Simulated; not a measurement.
We consider CsCl-type TlBr, described by r²SCAN+SOC (plane waves, PAW).

Input file:

Input:
```yaml
crystal:
  lattice:
    - [3.9606873818, 0.0, 0.0]
    - [0.0, 3.9606873818, 0.0]
    - [0.0, 0.0, 3.9606873818]
  atoms:
    - { symbol: Tl, position: [0.0, 0.0, 0.0] }
    - { symbol: Br, position: [0.5, 0.5, 0.5] }
basis:
  ecutwfc: 560
  ecutrho_ratio: 4
  xc_grid: 3
kpoints:
  mp_grid: { grid: [8, 8, 8] }
hamiltonian:
  xc: r2scan
  dispersion: none
  pseudopotentials: { kind: paw }
scf:
  occupations: { method: fermi_dirac, width: 0.01 }
  convergence: { dr2_threshold: 0.0000000002 }
output:
  forces: true
  stress: true
  eigenvalues: true
magnetization:
  noncollinear: true
  spin_orbit: true
```

From the output:

```
Crystal: 2 atoms, lattice volume = 62.131 Å³
Basis set: ecut = 560 eV, 1863 PW (Γ), exchange–correlation on 96×96×96 points (27 copies of the dense FFT grid, shifted against one another)
Bands: 28, of which v1, the nominal top of the filled ones, is band 20 counted from 1 (19 counted from 0)
Symmetry: 48 space group operations + 48 with time reversal
k-points: 35 of 512
Initial density: superposition of atomic densities (chi_scale 0.1, normalization cell, long waves kept (reshape's long-wave potential 0.00 eV rms))
Functional: x = r2scan, c = r2scan; τ floored in thin density (d = 2e-4 eV/Å³)
spin=Noncollinear: Resta preconditioning applied to the charge; magnetization (m_x, m_y, m_z) channels mix plain (no charge-response kernel on spin).
SCF 1 converged in 9 iterations: F = -14216.890276 eV  dr2 = 4.53e-12
SCF converged after 9 iterations
Free energy (F): -14216.890276 eV
Internal energy: -14216.890276 eV  (E = F + TS)
E sigma→0 (E₀):  -14216.890276 eV
Fermi energy:    5.843564 eV
--- Forces (eV/Å), atoms counted from 1 ---
  atom   1  Tl    -0.00000000    -0.00000000    -0.00000000
  atom   2  Br     0.00000000     0.00000000     0.00000000
--- Stress (GPa, compression-positive) ---
        0.531071       0.000000       0.000000
       -0.000000       0.531071       0.000000
        0.000000       0.000000       0.531071
  P = ⅓ Tr σ = 0.5311 GPa (5.311 kbar)
```

The cell is one volume of an energy–volume scan, off the minimum.

The PAW data were made under PBE.

The result took very roughly 23 core-seconds.
